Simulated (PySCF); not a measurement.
How PBE and PBE0 compare on the HOMO–LUMO gap of the Kohn–Sham levels of organic and small non-metal molecules.

Values in eV, from PySCF. Where two bases are given, the first is that of PBE. PBE0 is a level with its own limits.

| system | basis | PBE | PBE0 | PBE − PBE0 |
|---|---|---|---|---|
| ethanethiol singlet | def2-TZVP | 5.06 | 7.24 | -2.18 |
| alpha-methylstyrene singlet | def2-SVP | 4.11 | 5.98 | -1.86 |
| sulfur tetrafluoride singlet | def2-TZVP | 5.09 | 7.73 | -2.63 |
| dimethyl sulfide singlet | def2-TZVP | 5.04 | 7.24 | -2.20 |
| ethylene carbonate singlet | def2-TZVP | 6.78 | 9.40 | -2.62 |
| 2-phenylbenzoxazole singlet | def2-SVP | 3.27 | 4.91 | -1.63 |
| cyclopentadiene singlet | def2-TZVP | 3.84 | 5.79 | -1.95 |
| c1cc(-c2cc3sccc3s2)ccn1 singlet | def2-SVP | 2.90 | 4.47 | -1.58 |
| c1ccncc1 singlet | def2-TZVP | 4.07 | 6.59 | -2.52 |
| C=CCCC(=O)OC singlet | def2-SVP | 5.50 | 7.89 | -2.39 |
| CO/C=C\c1ccccc1 singlet | def2-SVP | 3.51 | 5.33 | -1.82 |
| CC(C)(C)c1ccc(C(F)(F)F)s1 singlet | def2-SVP | 4.25 | 6.16 | -1.91 |
| CC(C)c1cccc(C#N)c1 singlet | def2-SVP | 4.36 | 6.21 | -1.85 |
| c1cc2sc(-c3cc4sccc4s3)cc2s1 singlet | def2-SVP | 2.43 | 3.87 | -1.45 |
| O=S=O singlet | def2-TZVP | 3.49 | 5.99 | -2.50 |
| F singlet | def2-TZVP | 9.26 | 12.47 | -3.21 |
| C#Cc1ccc(OC)s1 singlet | def2-TZVP | 3.35 | 5.10 | -1.75 |
| O=Cc1ccc(-c2ccco2)cc1 singlet | def2-SVP | 2.74 | 4.36 | -1.62 |
| O=Cc1ccc(O)s1 singlet | def2-TZVP | 3.17 | 5.00 | -1.82 |
| CCCCN singlet | def2-TZVP | 5.52 | 7.80 | -2.29 |
| CSCC#N singlet | def2-TZVP | 4.57 | 6.87 | -2.30 |

The mean difference from PBE0 is -2.10 eV (median -1.95) and the mean absolute one 2.10 eV (median 1.95); PBE lies above in 0 and below in 21 of 21 cases. It is closest for c1cc2sc(-c3cc4sccc4s3)cc2s1 singlet (-1.45), c1cc(-c2cc3sccc3s2)ccn1 singlet (-1.58), O=Cc1ccc(-c2ccco2)cc1 singlet (-1.62) and furthest off for F singlet (-3.21), sulfur tetrafluoride singlet (-2.63), ethylene carbonate singlet (-2.62).
